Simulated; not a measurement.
How the band gap of TaNO (P2₁/c, No. 14) moves with the method

No measured value is used here.

| level (code) | value (eV) |
|---|---|
| LDA | 1.83 |
| PBEsol+SOC | 1.87 (indirect) |
| r²SCAN+SOC | 2.30 (indirect) |
| r²SCAN0 | 4.11 |
| r²SCANh | 3.02 |

Computed values are for a static lattice. Levels without +SOC have no spin–orbit coupling; where heavier elements are present it shifts gaps, mostly down, and can invert bands.  Values are at the measured cell. Cutoffs and k meshes differ between the levels. The program's density-functional and Hartree–Fock values are scalar-relativistic unless marked +SOC, with PAW data made under PBE.

The program is a first-principles code.
